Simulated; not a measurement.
System: 1T (CdI2-type) HfS2. Method: r²SCAN-D4 (plane waves, PAW).

The input as run:

Input:
```yaml
crystal:
  lattice:
    - [1.8063267257, -3.128649664, 0.0]
    - [1.8063267257, 3.128649664, 0.0]
    - [0.0, 0.0, 5.9231527544]
  atoms:
    - { symbol: Hf, position: [0.0, 0.0, 0.0] }
    - { symbol: S, position: [0.3333333333, 0.6666666667, 0.2405394895] }
    - { symbol: S, position: [0.6666666667, 0.3333333333, 0.7594605105] }
basis:
  ecutwfc: 560
  ecutrho_ratio: 4
  xc_grid: 3
kpoints:
  mp_grid: { grid: [12, 12, 6] }
hamiltonian:
  xc: r2scan
  dispersion: d4
  pseudopotentials: { kind: paw }
scf:
  occupations: { method: fermi_dirac, width: 0.01 }
output:
  forces: true
  stress: true
  eigenvalues: true
relax:
  f_tol: 0.004
  escape_saddle: false
  max_steps: 80
  cell: { stress_tol: 0.02, fix: [volume] }
```

Excerpt of the program's output:

```
Relaxation: its limit of steps is 80 (relax.max_steps)
Crystal: 3 atoms, lattice volume = 66.948 Å³
Basis set: ecut = 560 eV, 1985 PW (Γ), exchange–correlation on 90×90×144 points (27 copies of the dense FFT grid, shifted against one another)
Bands: 23, of which v1, the nominal top of the filled ones, is band 19 counted from 1 (18 counted from 0)
Symmetry: 12 space group operations
Space group: P-3m1 (ITA 164), of the structure as read, at distance tolerance 4.1e-5 Å
k-points: 100 of 864
Functional: x = r2scan, c = r2scan; τ floored in thin density (d = 2e-4 eV/Å³)
SCF iter   1: F=—  HF=-17550.368266 eV  |F-HF|=—  |Δ(HF+E_count)|=         —  Δρ=6.49e-3  dr2=2.18e-2  dr2_τ=6.19e-2
SCF iter   2: F=—  HF=-17550.387739 eV  |F-HF|=—  |Δ(HF+E_count)|=   1.95e-2  Δρ=3.58e-3  dr2=1.17e-2  dr2_τ=8.23e-4
  ...
SCF 1 converged in 8 iterations: F = -17550.386618 eV  dr2 = 4.60e-9
Crystal: 3 atoms, lattice volume = 66.948 Å³
Initial density: handed on by an earlier stage of this run
SCF 2 converged in 6 iterations: F = -17550.387515 eV  dr2 = 5.07e-8
Crystal: 3 atoms, lattice volume = 66.948 Å³
SCF 3 converged in 6 iterations: F = -17550.393283 eV  dr2 = 3.05e-8
Crystal: 3 atoms, lattice volume = 66.948 Å³
SCF 4 converged in 5 iterations: F = -17550.393327 eV  dr2 = 5.61e-9
Crystal: 3 atoms, lattice volume = 66.948 Å³
SCF iter   5: F=—  HF=-17550.393330 eV  |F-HF|=—  |Δ(HF+E_count)|=  4.73e-11  Δρ=2.29e-7  dr2=2.06e-11  dr2_τ=4.07e-12
SCF iter   6: F=-17550.393330 eV  HF=-17550.393330 eV  |F-HF|=0.00e0  |Δ(HF+E_count)|=  2.55e-11  Δρ=7.15e-8  dr2=1.77e-12  dr2_τ=4.44e-13
SCF 5 converged in 6 iterations: F = -17550.393330 eV  dr2 = 1.77e-12
SCF converged after 6 iterations
Free energy (F): -17550.393330 eV
Internal energy: -17550.393330 eV  (E = F + TS)
E sigma→0 (E₀):  -17550.393330 eV
Fermi energy:    9.541020 eV
--- Forces (eV/Å), atoms counted from 1 ---
  atom   1  Hf     0.00000000     0.00000000     0.00000000
  atom   2  S      0.00000000    -0.00000000     0.00063096
  atom   3  S     -0.00000000     0.00000000    -0.00063096
--- Stress (GPa, compression-positive) ---
        0.561362       0.000000      -0.000000
        0.000000       0.561362      -0.000000
       -0.000000      -0.000000       0.557215
  P = ⅓ Tr σ = 0.5600 GPa (5.600 kbar)
```

The cell is one volume of an energy–volume scan, off the minimum.

The PAW data were made under PBE.

The program is an electronic-structure code.
